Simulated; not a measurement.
I need a geometry optimisation of C5H7Cl, SMILES CC1(Cl)C=CC1. Use the DFT code, driven from Python. Use: B3LYP, def2-SVP basis, multiplicity 1.

Input file `c5h7cl.xyz`:
```text
13

C     1.56200   -0.23110    0.20490
C     0.07940   -0.12530    0.57270
Cl   -0.14210   -0.23640    2.36160
C    -0.82940   -1.02840   -0.26240
C    -1.43360   -0.00480   -0.89180
C    -0.65790    1.05060   -0.13570
H     2.13500    0.58220    0.66390
H     1.98570   -1.18100    0.54970
H     1.71830   -0.17280   -0.87850
H    -0.92840   -2.10860   -0.31730
H    -2.21210    0.05910   -1.64720
H    -0.02140    1.70470   -0.74320
H    -1.25550    1.69180    0.52340
```

The script, `opt_c5h7cl.py`:
```python
# -*- coding: utf-8 -*-
"""Minimum-energy structure of C5H7Cl."""

import itertools
import warnings

import dft as az
from ase.data import atomic_numbers, covalent_radii
import numpy as np
import pandas as pd


def main():
    warnings.simplefilter("ignore", az.DeckWarning)

    molecule = az.Crystal.molecule_from_extxyz("c5h7cl.xyz")

    setup = (
        molecule.calculation()
        .basis(gaussian="def2-SVP")  # atom-centred Gaussian functions
        .functional("b3lyp")
    )
    symbols = [site.symbol for site in molecule.cartesian_sites]
    start = np.array([site.position_ang for site in molecule.cartesian_sites], dtype=float)
    def progress(event):
        if event["event"] == "relax_step":
            row = event["data"]
            print(f"step {row['step']:3d}  E = {row['lagrangian_ev']:.6f} eV  largest force component {row['allowed_force_max_ev_ang']:.4f} eV/A")


    summary = setup.relax(force_tolerance=0.02).session().plan().execute(on_event=progress).report
    end = np.array(summary["positions_ang"])

    print("reference energy %16.6f eV" % summary["reference_energy_ev"])
    print("total energy     %16.6f eV" % summary["free_energy_ev"])
    print("occupied orbitals outside the frozen core (up, down):", summary["n_occupied"], " frozen:", summary["n_frozen"], " virtual:", summary["n_virtual"])

    # pairs closer than 1.2 times the sum of covalent radii, before or after
    radius = [covalent_radii[atomic_numbers[s]] for s in symbols]
    span = lambda where, i, j: np.linalg.norm(where[i] - where[j])
    bonded = [(i, j) for i, j in itertools.combinations(range(len(symbols)), 2) if min(span(start, i, j), span(end, i, j)) < 1.2 * (radius[i] + radius[j])]
    print("pair        before    after (A)")
    for i, j in bonded:
        print(f"{symbols[i]}{i}-{symbols[j]}{j}".ljust(10), f"{span(start, i, j):8.4f} {span(end, i, j):8.4f}")

    charges = summary["charge_distribution"]
    table = pd.DataFrame({"atom": symbols, "mulliken": charges["mulliken_charges_e"], "lowdin": charges["lowdin_charges_e"]})
    print(table.round(3).to_string())
    print("dipole (e A):", np.round(charges["dipole_moment_e_ang"], 4) + 0.0)
    with open("c5h7cl_opt.xyz", "w") as handle:
        handle.write(f"{len(symbols)}\nrelaxed C5H7Cl\n")
        handle.writelines(f"{s:2s} {x:11.6f} {y:11.6f} {z:11.6f}\n" for s, (x, y, z) in zip(symbols, end))


if __name__ == "__main__":
    main()
```

```console
$ python opt_c5h7cl.py
step   1  E = -17813.041828 eV  largest force component 1.2249 eV/A
step   2  E = -17813.085996 eV  largest force component 0.4423 eV/A
step   3  E = -17813.099073 eV  largest force component 0.2918 eV/A
step   4  E = -17813.102809 eV  largest force component 0.1970 eV/A
step   5  E = -17813.104196 eV  largest force component 0.0573 eV/A
step   6  E = -17813.104345 eV  largest force component 0.0195 eV/A
reference energy    -17813.104589 eV
total energy        -17813.104589 eV
occupied orbitals outside the frozen core (up, down): [27, 27]  frozen: 0  virtual: [96, 96]
pair        before    after (A)
C0-C1        1.5312   1.5193
C0-H6        1.0957   1.1008
C0-H7        1.0958   1.1007
C0-H8        1.0962   1.1023
C1-Cl2       1.8060   1.8374
C1-C3        1.5293   1.5126
C1-C5        1.5583   1.5725
C3-C4        1.3450   1.3425
C3-H9        1.0861   1.0928
C4-C5        1.5124   1.5174
C4-H10       1.0866   1.0936
C5-H11       1.0964   1.1040
C5-H12       1.0967   1.1007
   atom  mulliken  lowdin
0     C     0.126   0.035
1     C    -0.268  -0.220
2    Cl    -0.162   0.150
3     C     0.075  -0.026
4     C    -0.099   0.006
5     C     0.237   0.028
6     H     0.025   0.001
7     H     0.023   0.001
8     H     0.012   0.006
9     H    -0.006   0.007
10    H     0.003   0.005
11    H     0.013   0.004
12    H     0.021   0.002
dipole (e A): [ 0.0404  0.0382 -0.4247]
```

File `c5h7cl_opt.xyz` afterwards:
```text
13
relaxed C5H7Cl
C     1.588889   -0.237886    0.213810
C     0.101715   -0.127066    0.504366
Cl   -0.143257   -0.223840    2.322828
C    -0.840012   -1.026188   -0.265439
C    -1.457640   -0.005336   -0.880882
C    -0.670860    1.071911   -0.157783
H     2.144824    0.566344    0.719663
H     1.983409   -1.203227    0.565852
H     1.763820   -0.163402   -0.871990
H    -0.931998   -2.114610   -0.297971
H    -2.243891    0.048098   -1.639046
H    -0.050880    1.742534   -0.777978
H    -1.244119    1.672670    0.564669
```

Total energies depend on the basis set; only differences at equal settings carry meaning. The end point is the stationary point reached from this start; no frequency run checks that it is a minimum, and the basis set is modest. The Löwdin charges here are taken after orthogonalising the functions within each atom; they differ from plain Löwdin charges, and their signs can be unphysical. b3lyp holds the VWN-RPA fit, as in Gaussian; the form of ORCA and Turbomole is b3lyp5. Wall time of the script: 42 s on 1 thread of Intel(R) Xeon(R) Platinum 8375C CPU @ 2.90GHz (Ice Lake), on a shared host, peak memory 0.43 GiB.

(A comment or docstring line of the script was reworded after the run, the code is as it ran; lines on the test bed's own set-up are left out of the output.)
